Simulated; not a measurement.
SnS (Pnma, No. 62), treated with r²SCAN+rVV10 (PAW).

Numerical settings: plane-wave cutoff 560 eV, 4×8×8 k mesh (along the axes of the cell as run), Fermi–Dirac smearing 0.01 eV, scalar-relativistic PAW data made under PBE.

Computed at the level's own relaxed cell.

Give the computed band gap and Γ–Γ gap.


band gap: 1.16 eV (on the SCF k mesh)
Γ–Γ gap: 1.73 eV

Note: the relaxation could not lower the start's symmetry, so the cell can be a saddle point above a distorted one.

Spin–orbit coupling is not included.

The computed numbers hold no vibrational or temperature effects.
